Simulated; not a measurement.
Reaction (hydrogenolysis of a C–Cl bond): `C#CC(C)(F)Cl` + H₂ → `C#CC(C)F` + HCl

Computed with an electronic-structure code on PBE0-D4/def2-TZVP structures; ΔE is electronic, products minus reactants. CCSD(T)/CBS adds triple-zeta CCSD(T) − MP2 to the extrapolated MP2 energy (def2 sets, frozen cores). This one scheme is used for every species. DFT in def2-TZVPP.

```json
{"level": "PBE-D4", "ΔE (eV)": "-0.73"}
{"level": "ωB97M-V", "ΔE (eV)": "-0.82"}
{"level": "B2PLYP", "ΔE (eV)": "-0.87"}
{"level": "PBE", "ΔE (eV)": "-0.79"}
{"level": "r2SCAN", "ΔE (eV)": "-0.76"}
{"level": "PBE0", "ΔE (eV)": "-0.88"}
{"level": "HF/CBS(def2)", "ΔE (eV)": "-1.14"}
{"level": "MP2/CBS(def2)", "ΔE (eV)": "-0.75"}
```

Problem. What does CCSD(T)/CBS give? (Estimate.)

Solution. The program gave: -0.83 eV. The listed levels differ from it by 0.10, 0.01, -0.04, 0.04, 0.07, -0.05, -0.31, 0.08 eV.

Largest T1 diagnostic among the species: 0.011.

From PBE to PBE0 (25 % exact exchange), in def2-TZVPP and without D4, ΔE moves by −0.09 eV. The D4 term adds +0.10 eV with B3LYP and +0.05 eV with PBE0; it sums over pairs of atoms, weighted by their polarisabilities, and B3LYP, whose exchange is more repulsive, gets the larger term.

B3LYP here is the variant with VWN-RPA as its local correlation; programs differ in this.

CCSD(T)/CBS has its own doubt, a few kJ/mol and more with outer-core shells, so smaller differences from it don't rank the levels.

Wall-clock times of runs on species here (2 to 10 atoms): B97M-V/def2-TZVPP single point (3 runs), 0.15 to 14 s each on 2 threads; CCSD(T)/def2-TZVPP single point (4 runs), 0.1 s to 3.2 min each on 2 to 4 threads. The processor was Arm Neoverse V1 (where recorded). Some hosts were shared, so the times are rough. The program was a development build.
